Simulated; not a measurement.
C$_{5}$H$_{7}$N, SMILES `Cn1cccc1`, 13 atoms. Total charge 0; spin multiplicity 1. All runs use 4 threads of an Arm Neoverse V2 on a shared host. Correlated methods freeze the cores.

How many basis functions does each run have, and how long does it take? RKS PBE0-D4/def2-TZVP relaxation (6 steps); RKS PBE0-D4/def2-TZVPP energy; RKS PBE0-D4/def2-TZVP frequencies; RHF-CCSD(T)/def2-SVP energy; RHF-CCSD(T)/def2-TZVPP energy; RKS PBE0-D4/def2-SVP energy; RHF-MP2/def2-QZVPP energy; RKS B3LYP-D4/def2-TZVPP energy and forces; RKS ωB97M-V/def2-QZVPP energy; RKS ωB97M-V/def2-SVP energy; direct RPA on PBE orbitals/def2-TZVPP energy; RKS r2SCAN-D4/def2-TZVPP energy and forces. (An estimate is asked.)

The program gave: Other jobs shared the machine, so times are rough.

```csv
level,job,functions,wall time,peak host memory (GiB)
RKS PBE0-D4/def2-SVP,energy,119,1.1 s,0.26
RKS PBE0-D4/def2-TZVPP,energy,284,3 s,0.69
RKS ωB97M-V/def2-SVP,energy,119,4.5 s,0.36
RKS r2SCAN-D4/def2-TZVPP,energy and forces,284,5.5 s,0.41
RKS B3LYP-D4/def2-TZVPP,energy and forces,284,5.5 s,0.87
direct RPA on PBE orbitals/def2-TZVPP,energy,284,7 s,0.84
RHF-CCSD(T)/def2-SVP,energy,119,9.5 s,0.73
RKS ωB97M-V/def2-QZVPP,energy,552,21 s,2.5
RKS PBE0-D4/def2-TZVP,relaxation (6 steps),228,25 s,0.64
RHF-MP2/def2-QZVPP,energy,552,36 s,4.5
RKS PBE0-D4/def2-TZVP,frequencies,228,3.4 min,0.64
RHF-CCSD(T)/def2-TZVPP,energy,284,4.8 min,9
```

B3LYP here is the variant with VWN-RPA as its local correlation; programs differ in this.
